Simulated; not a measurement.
hcp Lu, treated with HSE06 (PAW).

Numerical settings: plane-wave cutoff 500 eV, 2×2×3 k mesh (along the axes of the cell as run), Fermi–Dirac smearing 0.1 eV, cell of 64 sites, scalar-relativistic PAW data made under PBE.

Question: What does this level give for the vacancy formation energy and vacancy formation energy before relaxation?

Answer: 
* **vacancy formation energy**: 1.95 eV
* **vacancy formation energy before relaxation**: 2.11 eV

Note: the k mesh is coarse; hybrids on metals are sensitive to the k mesh and can open a false gap; energies are extrapolated to zero smearing, and mesh and cell size move such values by some hundredths of an eV or more.

Spin–orbit coupling is not included.

Static lattice: no zero-point or thermal effects.
